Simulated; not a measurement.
The same path of CH3NO2 (7 atoms, charge 0, multiplicity 1) was run twice with different band settings. Lost on the way: O3–H6. Made: N1–H6.

The calculation used RKS revPBE-D4/def2-SVP.

Relaxed end points:

```xyz
7
Properties=species:S:1:pos:R:3
N -0.663 0.755 0.530
C 0.153 -0.111 0.047
O 1.132 -0.654 0.801
O 0.238 -0.647 -1.201
H -1.353 1.078 -0.160
H 1.025 -0.237 1.679
H -0.471 -0.253 -1.741
```

```xyz
7
Properties=species:S:1:pos:R:3
N -0.425 0.354 0.666
C 0.513 -0.397 -0.043
O 1.490 -0.921 0.450
O 0.220 -0.548 -1.377
H -0.911 1.119 0.193
H -0.131 0.578 1.618
H -0.694 -0.253 -1.552
```

Common settings: movable images 7; climbing image yes; spring 5.0 eV/Å²; optimiser quadratic models (default); start path through a guess of the saddle point; iteration limit 60; end points relaxed.

| run | force threshold |
| --- | --- |
| 1 | 0.03 eV/Å |
| 2 | 0.2 eV/Å |

(1) What does each run give, and how far can it be trusted?

Answers

(1) Run 1: converged after 16 iterations, highest image 1.178 eV above the first end. A vibrational analysis at the climbing image gives one clearly imaginary mode, 1739i cm⁻¹: a first-order saddle point.
Run 2: converged after 7 iterations, highest image 1.179 eV above the first end. The threshold of 0.2 eV/Å is loose, so the images may lie well off the minimum-energy path. Another band between the same ends (7 images) ends at a top of the same energy, where a vibrational analysis finds 1 clearly imaginary mode.
The orbitals stay closed-shell, which can raise the energy where a bond breaks towards radicals; this wasn't checked here.

Wall-clock times: revPBE-D4/def2-SVP relaxation (2 runs, 7 atoms), 14 to 19 s each; revPBE-D4/def2-SVP vibrational analysis, 43 s; revPBE-D4/def2-SVP path search (2 runs, 7 atoms), 88 s to 3.1 min each. They ran on one thread of Arm Neoverse V1. The times give a sense of scale, and aren't a controlled comparison. The hosts were shared, so the times are rough. The program was a development build.
